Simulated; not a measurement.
## C3H7NS, SMILES C=CSCN: vertical energies of changing the electron count, step by step

Program: an electronic-structure code through its Python package.

The cells in order, each with its output:

```python
import dft
from rdkit import Chem
from rdkit.Chem import AllChem
```

```python
def total_energy(molecule, charge=0, unpaired=0):
    calc = molecule.calculation().basis(gaussian='def2-SVPD').functional('pbe0')
    if charge:
        calc = calc.charge(charge)
    if unpaired:
        calc = calc.spin('collinear', total=unpaired)
    report = calc.run().report
    if report['published_state_doubts']:
        print('  doubts:', report['published_state_doubts'])
    return report['free_energy_ev']

# start geometry from RDKit
rd = Chem.AddHs(Chem.MolFromSmiles('C=CSCN'))
AllChem.EmbedMolecule(rd, randomSeed=213)
AllChem.UFFOptimizeMolecule(rd)
mol = dft.Crystal.molecule()
for atom, xyz in zip(rd.GetAtoms(), rd.GetConformer().GetPositions()):
    mol = mol.atom(atom.GetSymbol(), xyz.round(5).tolist())
```

```python
# total-energy differences at one geometry
parent = total_energy(mol, 0, 0)
cation = total_energy(mol, 1, 1)
print(f'E(N)   = {parent:.5f} eV')
print(f'E(N-1) = {cation:.5f} eV  (1 unpaired)')
print(f'vertical ionisation energy {cation - parent:.3f} eV')
anion = total_energy(mol, -1, 1)
print(f'E(N+1) = {anion:.5f} eV  (1 unpaired)')
print(f'vertical electron affinity {parent - anion:.3f} eV' + ('' if anion < parent else ' (unbound in this basis)'))
print(f'fundamental gap IP - EA = {cation + anion - 2 * parent:.3f} eV')
```

    E(N)   = -15533.66848 eV
    E(N-1) = -15525.21110 eV  (1 unpaired)
    vertical ionisation energy 8.457 eV
    E(N+1) = -15532.66259 eV  (1 unpaired)
    vertical electron affinity -1.006 eV (unbound in this basis)
    fundamental gap IP - EA = 9.463 eV

At this unrelaxed geometry removing an electron costs 8.46 eV and an added one is unbound in this basis (by 1.01 eV).

What to keep in mind:
- Total energies depend on the basis set; only differences at equal settings carry meaning.
- The geometry is a force-field or estimated start, not a minimum of this method, and the basis set is short of its limit. All parts are taken at fixed geometry, without zero-point energy. At an unrelaxed start these energies can be a whole eV from those at the minimum, and a small affinity can change sign.
- A negative electron affinity means that the anion is unbound here; its size hangs on the basis and tends to about zero as the basis grows, and so does its part in any gap built on it.
- It ran for 51 s on 1 thread of Arm Neoverse V1, with other jobs on the host, peak memory 0.63 GiB.
